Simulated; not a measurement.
Geometry optimisation, RKS BHLYP-D4/cc-pVDZ.

input.yaml

```yaml
crystal:
  periodic: [false, false, false]
  atoms:
    - { symbol: "N", position_ang: [1.4929, -1.8272, 0.1108] }
    - { symbol: C, position_ang: [0.621, -0.9823, -0.4784] }
    - { symbol: "N", position_ang: [0.0562, -0.0069, 0.2901] }
    - { symbol: C, position_ang: [-0.6576, 0.8011, -0.2892] }
    - { symbol: F, position_ang: [-1.023, 0.6501, -1.6009] }
    - { symbol: S, position_ang: [-1.481, 2.0892, 0.6122] }
    - { symbol: H, position_ang: [1.5286, -1.4748, 1.0816] }
    - { symbol: H, position_ang: [0.36919, 0.72331, -0.64663] }
    - { symbol: H, position_ang: [-0.8758, 1.7845, 1.8125] }
basis:
  gaussian: { orbitals: cc-pVDZ }
hamiltonian:
  xc: { name: BHLYP }
  dispersion: d4
relax:
  f_tol: 0.02
  max_steps: 50
```

Command:

```bash
$ dft run input.yaml --threads 2 --pin off --max-ram 3072MiB --backend cpu --events-out ev --progress --plain --runs-dir out
```

Task: Where does it end, and by what steps?

Result: The run converged. After 27 steps the energy has fallen by 7.683 eV; C2 moved furthest, 2.39 Å. The start is strongly strained (largest force component 9 eV/Å), so its close contacts needn't be bonds. Parted: C2–N3, C4–H8.

```csv
step,energy less start (eV),largest force component (eV/Å),accepted
0,0.0000,8.600,yes
1,-1.4238,3.818,yes
2,-2.1905,3.207,yes
3,-2.6059,4.792,yes
4,-3.1427,5.353,yes
5,-3.8786,4.816,yes
6,-4.7165,3.467,yes
7,-5.6390,2.244,yes
8,-6.2976,1.446,yes
9,-6.7045,1.384,yes
10,-6.9588,0.771,yes
11,-7.0643,1.426,yes
12,-7.1617,1.224,yes
13,-7.2020,2.110,yes
14,-7.2859,3.421,yes
15,-7.4119,1.333,yes
16,-7.4822,2.012,yes
17,-7.5487,1.818,yes
18,-7.6197,0.647,yes
19,-7.6507,0.475,yes
20,-7.6712,0.208,yes
21,-7.6803,0.129,yes
22,-7.6810,0.106,yes
23,-7.6803,0.569,no
24,-7.6823,0.026,yes
25,-7.6827,0.256,yes
26,-7.6832,0.055,yes
27,-7.6834,0.013,yes
```

```xyz
9
Properties=species:S:1:pos:R:3
N 1.422 -1.956 -0.534
C 1.911 -2.953 -0.879
N 0.273 0.531 0.333
C -0.926 0.825 0.160
F -1.715 -0.048 -0.434
S -1.877 2.254 0.562
H 0.997 -1.082 -0.231
H 0.806 1.255 0.795
H -0.861 2.933 1.121
```

Whether the end is a true minimum wasn't checked by a vibrational analysis.

Time of the run: 77 s on 2 threads of Arm Neoverse V2 (shared host), peak memory 0.23 GiB.
